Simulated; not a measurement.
## Molecular dynamics of CH$_{8}$OSi

Input file:

```yaml
crystal:
  periodic: [false, false, false]
  atoms:
    - { symbol: Si, position_ang: [-0.308033, 0.070795, -0.084864] }
    - { symbol: C, position_ang: [-0.004525, 0.255753, 2.232795] }
    - { symbol: H, position_ang: [-0.593256, 0.755682, 3.015498] }
    - { symbol: H, position_ang: [0.391896, -0.671831, 2.659762] }
    - { symbol: H, position_ang: [0.844922, 0.916826, 2.049041] }
    - { symbol: H, position_ang: [0.809121, -0.887979, 0.03179] }
    - { symbol: H, position_ang: [0.018461, 1.496333, -0.241132] }
    - { symbol: H, position_ang: [-0.863466, -0.305115, -1.431639] }
    - { symbol: O, position_ang: [-1.962757, -0.208009, 0.680029] }
    - { symbol: H, position_ang: [-2.509344, -0.965397, 0.499416] }
    - { symbol: H, position_ang: [-1.387519, -0.105059, 1.581607] }
basis:
  gaussian: { orbitals: def2-SVP }
hamiltonian:
  xc: hf
md:
  timestep: 0.5
  n_steps: 200
  ensemble: nve
  temperature: 300.0
  initial_velocities: maxwell_boltzmann
  seed: 7039
```

Command:

```bash
$ dft run input.yaml --threads 1 --pin off --max-ram 2048MiB --backend cpu --events-out ev --progress --plain --runs-dir out
```

It starts at the highest image of a converged band. Of that band: The profile has 2 maxima (images 1, 4) with wells between them (image 2): this band takes more than one step, which may be the mechanism or a detour left from its start path. Neighbouring images differ by up to 3.8 eV, so the band resolves the path poorly. A vibrational analysis at the climbing image gives one clearly imaginary mode, 1364i cm⁻¹: a first-order saddle point.

Output, in part (one step line in 3, the closing report, with atoms numbered from 0):

```
md step     0: t =     0.00 fs  T =   300.0 K  F+E_penalty+E_count = -11048.68171153 eV  E_kin = 0.349002 eV  conserved = -11048.33270953 eV  (32 SCF iters)
md step     3: t =     1.50 fs  T =   247.1 K  F+E_penalty+E_count = -11048.61895118 eV  E_kin = 0.287498 eV  conserved = -11048.33145339 eV  (32 SCF iters)
md step     6: t =     3.00 fs  T =   192.7 K  F+E_penalty+E_count = -11048.55507420 eV  E_kin = 0.224194 eV  conserved = -11048.33088066 eV  (32 SCF iters)
md step     9: t =     4.50 fs  T =   200.3 K  F+E_penalty+E_count = -11048.56467949 eV  E_kin = 0.233019 eV  conserved = -11048.33166083 eV  (32 SCF iters)
md step    12: t =     6.00 fs  T =   205.4 K  F+E_penalty+E_count = -11048.57058051 eV  E_kin = 0.239005 eV  conserved = -11048.33157591 eV  (32 SCF iters)
md step    15: t =     7.50 fs  T =   207.8 K  F+E_penalty+E_count = -11048.57304511 eV  E_kin = 0.241743 eV  conserved = -11048.33130174 eV  (32 SCF iters)
md step    18: t =     9.00 fs  T =   247.1 K  F+E_penalty+E_count = -11048.61826744 eV  E_kin = 0.287427 eV  conserved = -11048.33084023 eV  (32 SCF iters)
md step    21: t =    10.50 fs  T =   370.0 K  F+E_penalty+E_count = -11048.76163006 eV  E_kin = 0.430484 eV  conserved = -11048.33114622 eV  (31 SCF iters)
md step    24: t =    12.00 fs  T =   537.0 K  F+E_penalty+E_count = -11048.95902911 eV  E_kin = 0.624678 eV  conserved = -11048.33435127 eV  (31 SCF iters)
md step    27: t =    13.50 fs  T =   513.4 K  F+E_penalty+E_count = -11048.93018570 eV  E_kin = 0.597253 eV  conserved = -11048.33293312 eV  (32 SCF iters)
md step    30: t =    15.00 fs  T =   653.5 K  F+E_penalty+E_count = -11049.09082308 eV  E_kin = 0.760191 eV  conserved = -11048.33063250 eV  (33 SCF iters)
md step    33: t =    16.50 fs  T =  1012.1 K  F+E_penalty+E_count = -11049.51658497 eV  E_kin = 1.177385 eV  conserved = -11048.33920032 eV  (32 SCF iters)
md step    36: t =    18.00 fs  T =   908.2 K  F+E_penalty+E_count = -11049.38639223 eV  E_kin = 1.056559 eV  conserved = -11048.32983331 eV  (33 SCF iters)
md step    39: t =    19.50 fs  T =  1114.4 K  F+E_penalty+E_count = -11049.62592268 eV  E_kin = 1.296401 eV  conserved = -11048.32952135 eV  (32 SCF iters)
md step    42: t =    21.00 fs  T =  1684.7 K  F+E_penalty+E_count = -11050.29792626 eV  E_kin = 1.959927 eV  conserved = -11048.33799914 eV  (32 SCF iters)
md step    45: t =    22.50 fs  T =  1848.1 K  F+E_penalty+E_count = -11050.48332508 eV  E_kin = 2.150005 eV  conserved = -11048.33332002 eV  (31 SCF iters)
md step    48: t =    24.00 fs  T =  2067.5 K  F+E_penalty+E_count = -11050.73808796 eV  E_kin = 2.405231 eV  conserved = -11048.33285656 eV  (31 SCF iters)
md step    51: t =    25.50 fs  T =  2395.8 K  F+E_penalty+E_count = -11051.12433845 eV  E_kin = 2.787152 eV  conserved = -11048.33718654 eV  (30 SCF iters)
md step    54: t =    27.00 fs  T =  2347.6 K  F+E_penalty+E_count = -11051.06269336 eV  E_kin = 2.731021 eV  conserved = -11048.33167280 eV  (31 SCF iters)
md step    57: t =    28.50 fs  T =  2405.3 K  F+E_penalty+E_count = -11051.12879567 eV  E_kin = 2.798132 eV  conserved = -11048.33066356 eV  (29 SCF iters)
md step    60: t =    30.00 fs  T =  2691.7 K  F+E_penalty+E_count = -11051.46538286 eV  E_kin = 3.131335 eV  conserved = -11048.33404765 eV  (29 SCF iters)
md step    63: t =    31.50 fs  T =  2824.8 K  F+E_penalty+E_count = -11051.62496300 eV  E_kin = 3.286201 eV  conserved = -11048.33876237 eV  (29 SCF iters)
md step    66: t =    33.00 fs  T =  2559.8 K  F+E_penalty+E_count = -11051.30593983 eV  E_kin = 2.977934 eV  conserved = -11048.32800629 eV  (29 SCF iters)
md step    69: t =    34.50 fs  T =  2754.4 K  F+E_penalty+E_count = -11051.53980583 eV  E_kin = 3.204308 eV  conserved = -11048.33549791 eV  (29 SCF iters)
md step    72: t =    36.00 fs  T =  2920.1 K  F+E_penalty+E_count = -11051.73277698 eV  E_kin = 3.397048 eV  conserved = -11048.33572917 eV  (29 SCF iters)
md step    75: t =    37.50 fs  T =  2799.5 K  F+E_penalty+E_count = -11051.58792235 eV  E_kin = 3.256771 eV  conserved = -11048.33115166 eV  (29 SCF iters)
md step    78: t =    39.00 fs  T =  2861.1 K  F+E_penalty+E_count = -11051.65842994 eV  E_kin = 3.328433 eV  conserved = -11048.32999726 eV  (29 SCF iters)
md step    81: t =    40.50 fs  T =  3199.7 K  F+E_penalty+E_count = -11052.05751072 eV  E_kin = 3.722342 eV  conserved = -11048.33516856 eV  (22 SCF iters)
md step    84: t =    42.00 fs  T =  3303.6 K  F+E_penalty+E_count = -11052.18025847 eV  E_kin = 3.843182 eV  conserved = -11048.33707628 eV  (22 SCF iters)
md step    87: t =    43.50 fs  T =  3100.7 K  F+E_penalty+E_count = -11051.93627694 eV  E_kin = 3.607167 eV  conserved = -11048.32911036 eV  (24 SCF iters)
md step    90: t =    45.00 fs  T =  3189.3 K  F+E_penalty+E_count = -11052.04577651 eV  E_kin = 3.710243 eV  conserved = -11048.33553401 eV  (22 SCF iters)
md step    93: t =    46.50 fs  T =  3142.0 K  F+E_penalty+E_count = -11051.98945745 eV  E_kin = 3.655165 eV  conserved = -11048.33429200 eV  (22 SCF iters)
md step    96: t =    48.00 fs  T =  2926.2 K  F+E_penalty+E_count = -11051.73505693 eV  E_kin = 3.404147 eV  conserved = -11048.33090970 eV  (21 SCF iters)
md step    99: t =    49.50 fs  T =  2911.8 K  F+E_penalty+E_count = -11051.71784899 eV  E_kin = 3.387403 eV  conserved = -11048.33044600 eV  (32 SCF iters)
md step   102: t =    51.00 fs  T =  3130.5 K  F+E_penalty+E_count = -11051.97690280 eV  E_kin = 3.641847 eV  conserved = -11048.33505573 eV  (30 SCF iters)
md step   105: t =    52.50 fs  T =  3111.0 K  F+E_penalty+E_count = -11051.95609663 eV  E_kin = 3.619188 eV  conserved = -11048.33690896 eV  (31 SCF iters)
md step   108: t =    54.00 fs  T =  2851.1 K  F+E_penalty+E_count = -11051.64425884 eV  E_kin = 3.316759 eV  conserved = -11048.32749983 eV  (22 SCF iters)
md step   111: t =    55.50 fs  T =  3061.7 K  F+E_penalty+E_count = -11051.89808257 eV  E_kin = 3.561786 eV  conserved = -11048.33629609 eV  (22 SCF iters)
md step   114: t =    57.00 fs  T =  3097.8 K  F+E_penalty+E_count = -11051.93915411 eV  E_kin = 3.603786 eV  conserved = -11048.33536830 eV  (22 SCF iters)
md step   117: t =    58.50 fs  T =  2903.7 K  F+E_penalty+E_count = -11051.70777010 eV  E_kin = 3.377988 eV  conserved = -11048.32978254 eV  (23 SCF iters)
md step   120: t =    60.00 fs  T =  3007.9 K  F+E_penalty+E_count = -11051.83130968 eV  E_kin = 3.499267 eV  conserved = -11048.33204239 eV  (22 SCF iters)
md step   123: t =    61.50 fs  T =  3235.0 K  F+E_penalty+E_count = -11052.09869744 eV  E_kin = 3.763441 eV  conserved = -11048.33525631 eV  (22 SCF iters)
md step   126: t =    63.00 fs  T =  3204.7 K  F+E_penalty+E_count = -11052.06374072 eV  E_kin = 3.728180 eV  conserved = -11048.33556121 eV  (22 SCF iters)
md step   129: t =    64.50 fs  T =  3019.4 K  F+E_penalty+E_count = -11051.84166843 eV  E_kin = 3.512535 eV  conserved = -11048.32913302 eV  (22 SCF iters)
md step   132: t =    66.00 fs  T =  3162.1 K  F+E_penalty+E_count = -11052.01412240 eV  E_kin = 3.678568 eV  conserved = -11048.33555407 eV  (22 SCF iters)
md step   135: t =    67.50 fs  T =  3152.0 K  F+E_penalty+E_count = -11052.00194574 eV  E_kin = 3.666888 eV  conserved = -11048.33505766 eV  (31 SCF iters)
md step   138: t =    69.00 fs  T =  2959.1 K  F+E_penalty+E_count = -11051.77242964 eV  E_kin = 3.442394 eV  conserved = -11048.33003546 eV  (29 SCF iters)
md step   141: t =    70.50 fs  T =  3031.8 K  F+E_penalty+E_count = -11051.85940248 eV  E_kin = 3.526983 eV  conserved = -11048.33241964 eV  (29 SCF iters)
md step   144: t =    72.00 fs  T =  3172.0 K  F+E_penalty+E_count = -11052.02602935 eV  E_kin = 3.690154 eV  conserved = -11048.33587560 eV  (29 SCF iters)
md step   147: t =    73.50 fs  T =  3018.3 K  F+E_penalty+E_count = -11051.84527531 eV  E_kin = 3.511257 eV  conserved = -11048.33401785 eV  (30 SCF iters)
md step   150: t =    75.00 fs  T =  2881.3 K  F+E_penalty+E_count = -11051.68057954 eV  E_kin = 3.351952 eV  conserved = -11048.32862707 eV  (31 SCF iters)
md step   153: t =    76.50 fs  T =  3146.5 K  F+E_penalty+E_count = -11051.99751208 eV  E_kin = 3.660460 eV  conserved = -11048.33705173 eV  (30 SCF iters)
md step   156: t =    78.00 fs  T =  3124.2 K  F+E_penalty+E_count = -11051.96899590 eV  E_kin = 3.634461 eV  conserved = -11048.33453455 eV  (31 SCF iters)
md step   159: t =    79.50 fs  T =  2984.3 K  F+E_penalty+E_count = -11051.80138654 eV  E_kin = 3.471748 eV  conserved = -11048.32963898 eV  (31 SCF iters)
md step   162: t =    81.00 fs  T =  3159.8 K  F+E_penalty+E_count = -11052.01014588 eV  E_kin = 3.675972 eV  conserved = -11048.33417413 eV  (30 SCF iters)
md step   165: t =    82.50 fs  T =  3272.8 K  F+E_penalty+E_count = -11052.14271528 eV  E_kin = 3.807348 eV  conserved = -11048.33536700 eV  (30 SCF iters)
md step   168: t =    84.00 fs  T =  3115.7 K  F+E_penalty+E_count = -11051.95826910 eV  E_kin = 3.624668 eV  conserved = -11048.33360091 eV  (30 SCF iters)
md step   171: t =    85.50 fs  T =  2969.8 K  F+E_penalty+E_count = -11051.78395757 eV  E_kin = 3.454860 eV  conserved = -11048.32909787 eV  (32 SCF iters)
md step   174: t =    87.00 fs  T =  3151.2 K  F+E_penalty+E_count = -11052.00229862 eV  E_kin = 3.665938 eV  conserved = -11048.33636087 eV  (31 SCF iters)
md step   177: t =    88.50 fs  T =  3072.1 K  F+E_penalty+E_count = -11051.90797392 eV  E_kin = 3.573839 eV  conserved = -11048.33413526 eV  (33 SCF iters)
md step   180: t =    90.00 fs  T =  2922.1 K  F+E_penalty+E_count = -11051.72853372 eV  E_kin = 3.399367 eV  conserved = -11048.32916651 eV  (32 SCF iters)
md step   183: t =    91.50 fs  T =  3107.7 K  F+E_penalty+E_count = -11051.95043127 eV  E_kin = 3.615346 eV  conserved = -11048.33508543 eV  (30 SCF iters)
md step   186: t =    93.00 fs  T =  3134.1 K  F+E_penalty+E_count = -11051.98123659 eV  E_kin = 3.645980 eV  conserved = -11048.33525652 eV  (32 SCF iters)
md step   189: t =    94.50 fs  T =  2918.5 K  F+E_penalty+E_count = -11051.72672811 eV  E_kin = 3.395249 eV  conserved = -11048.33147879 eV  (31 SCF iters)
md step   192: t =    96.00 fs  T =  2902.8 K  F+E_penalty+E_count = -11051.70738568 eV  E_kin = 3.376975 eV  conserved = -11048.33041095 eV  (30 SCF iters)
md step   195: t =    97.50 fs  T =  3135.6 K  F+E_penalty+E_count = -11051.98464296 eV  E_kin = 3.647774 eV  conserved = -11048.33686903 eV  (30 SCF iters)
md step   198: t =    99.00 fs  T =  3051.0 K  F+E_penalty+E_count = -11051.88259568 eV  E_kin = 3.549311 eV  conserved = -11048.33328502 eV  (30 SCF iters)
md step   200: t =   100.00 fs  T =  2970.5 K  F+E_penalty+E_count = -11051.78447149 eV  E_kin = 3.455687 eV  conserved = -11048.32878468 eV  (33 SCF iters)
Total energy: -11051.78447149 eV, -406.1455881589 hartree
Atom 0 at    -0.877422    -0.055030    -1.119634 Å, force    -0.737915    -1.535589    -1.273651 eV/Å
Atom 1 at     1.512896     0.882032     5.758077 Å, force    -4.863328     2.659605     3.949267 eV/Å
Atom 2 at     2.129878     1.012917     4.992682 Å, force     2.426365     1.002849    -4.012433 eV/Å
Atom 3 at     2.094384     0.431065     6.504692 Å, force     0.378624    -1.249443     1.393046 eV/Å
Atom 4 at     0.564876     0.382848     5.503448 Å, force     0.785536    -0.404910     0.030362 eV/Å
Atom 5 at    -0.000156    -1.035560    -0.469842 Å, force     0.415648     0.032208     0.299826 eV/Å
Atom 6 at    -0.532578     1.288277    -0.646623 Å, force    -0.269757     0.277425     0.099214 eV/Å
Atom 7 at    -0.721398    -0.227155    -2.590824 Å, force     0.205449     0.446721     0.227043 eV/Å
Atom 8 at    -2.442528    -0.635891    -0.870448 Å, force     1.045101     1.061896     0.637243 eV/Å
Atom 9 at    -2.550894    -0.688063     0.068556 Å, force    -0.658448    -0.282553     0.010213 eV/Å
Atom 10 at     1.124931     1.903704     6.236216 Å, force     1.272725    -2.008209    -1.360129 eV/Å
Dipole moment:     0.170178     0.141188     0.325981 e Å
```

All steps were run. The conserved energy stayed within 0.63 meV per atom of its start (net change 0.36 meV per atom), so the integration is sound. The kinetic energy rose, since the run started high on the potential surface and went downhill. It ends in pieces (CH4 + H4OSi), so much of that is their flight and rotation, not heat. A run of 0.1 ps of so small a system gives no equilibrium averages. The orbitals stay closed-shell, which can raise the energy where a bond breaks towards radicals; this wasn't checked here.

Between its relaxed ends the band would form Si1–O9, C2–H11 and break Si1–C2, O9–H11. These pairs go: Si1–O9 1.84 → 1.69 Å, C2–H11 1.57 → 1.19 Å, Si1–C2 2.34 → 7.34 Å, O9–H11 1.07 → 8.35 Å. In the last frame they stand as after the step (other bonds may differ from the relaxed reactants and products). It ends as CH4 + H4OSi. Pairs count as bonded within 1.25 times the sum of covalent radii (0.12 Å more for H–H).

Last frame:

```xyz
11
Properties=species:S:1:pos:R:3
Si -0.877 -0.055 -1.120
C 1.513 0.882 5.758
H 2.130 1.013 4.993
H 2.094 0.431 6.505
H 0.565 0.383 5.503
H 0.000 -1.036 -0.470
H -0.533 1.288 -0.647
H -0.721 -0.227 -2.591
O -2.442 -0.636 -0.870
H -2.551 -0.688 0.069
H 1.125 1.904 6.236
```

Time of the run: 2.2 min on 1 thread of Intel(R) Xeon(R) 6975P-C (Granite Rapids), with other jobs on the host, peak memory 0.18 GiB.
